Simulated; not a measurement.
Program: an electronic-structure code.

Input file:

```yaml
crystal:
  periodic: [false, false, false]
  atoms:
    - { symbol: B, position_ang: [-0.744933, 1.227501, -0.317752] }
    - { symbol: C, position_ang: [-0.530207, -0.367693, -0.147658] }
    - { symbol: "N", position_ang: [0.461985, 0.380766, 0.1245] }
    - { symbol: H, position_ang: [-0.607991, -1.46089, -0.102488] }
    - { symbol: H, position_ang: [1.421155, 0.220316, 0.443399] }
magnetization:
  spin_polarized: true
  initial_magnetization: 1
basis:
  gaussian: { orbitals: def2-SVP }
hamiltonian:
  xc: pbe0
md:
  timestep: 1.0
  n_steps: 25
  ensemble: nve
  temperature: 300.0
  initial_velocities: maxwell_boltzmann
  seed: 148478
```

Run as:

```bash
$ dft run input.yaml --threads 1 --pin off --max-ram 2048MiB --backend cpu --events-out ev --progress --plain --runs-dir out
```

Task: Does this input run?

Result: The input was rejected before any iteration.

```
Error: a molecule whose nuclei and cores have a total charge of 20 cannot have a net charge of 0 together with 1 unpaired electrons
```

Cost: the PBE0/def2-SVP dynamics run behind this (5 atoms in its input) lasted 0.03 s of wall time on one thread of Arm Neoverse V2. The host was shared, so the time is rough. The program was a development build.
